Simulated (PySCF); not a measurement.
Donors bound to In(H)3. Isolated molecules, 0 K electronic values unless said otherwise. One relaxed conformer stands for each flexible species; it need not be the lowest. Strings in code marks are SMILES.

Computed with B3LYP-D3(BJ)/def2-TZVP // PBE0-D4/def2-SVP (PySCF). All candidates: neutral, multiplicity 1. B3LYP has the VWN-RPA correlation part, as in Gaussian. Delta-SCF ions had no search for a lower state. 

The dipole moment is 1.78 D and the HOMO is -7.44 eV. The vertical ionisation energy (Delta-SCF) comes out as 11.03 eV.

Q: Identify which member has these values.
A) `N`
B) [In(H)3(CH3CN)]
C) [In(H)3(CO)]
D) `CC#N`

A: A, `N`. The others give [In(H)3(CH3CN)]: 7.23 D, -6.95 eV, 9.30 eV; [In(H)3(CO)]: 1.58 D, -7.77 eV, 10.20 eV; `CC#N`: 4.01 D, -9.19 eV, 12.19 eV
